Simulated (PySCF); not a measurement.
Compound: C3H4ClF.
SMILES: `FC1(Cl)CC1`

Level of theory: MP2 and CCSD/aug-cc-pVDZ in PySCF, restricted Hartree–Fock reference, frozen core, non-relativistic, gas phase, PBE0-D3(BJ)/def2-SVP geometry.

E(HF) = -674.85547 Eh.

(1) How large is the problem?

(2) What are the MP2 and CCSD correlation energies?

(3) What is the T1 diagnostic?

(4) How does correlation change the dipole moment?

Results:

(1) 155 basis functions and 48 electrons; 9 orbitals frozen, which leaves o = 15 correlated occupied and v = 131 virtual orbitals. That is o·v = 1965 singles and o·v(o·v + 1)/2 = 1931595 distinct closed-shell doubles amplitudes before symmetry; the costliest CCSD step grows as o²v⁴ = 6.6 × 10^10.

(2) MP2 -0.7736 Eh and CCSD -0.8132 Eh, which gives totals of -675.62902 and -675.66863 Eh. That is 0.738 eV for each correlated electron at CCSD (2135 kJ/mol in all, 0.120 % of the total energy); MP2 gives 95.1 % of the CCSD value.

(3) 0.0109, below the customary warning level of 0.02. It is the norm of the spatial-orbital singles amplitudes over the root of the number of correlated electrons, so the norm is 0.060.

(4) HF gives 2.45 D and CCSD (unrelaxed density) 2.19 D, a change of -0.26 D.

Connected triples and the basis-set limit are missing.

Time and hardware: the PySCF run behind this (9 atoms in its input) needed 3.5 min of wall time on one thread of Intel Xeon Platinum 8488C, with a peak memory of 2.9 GiB. The host was shared, so the time is rough.
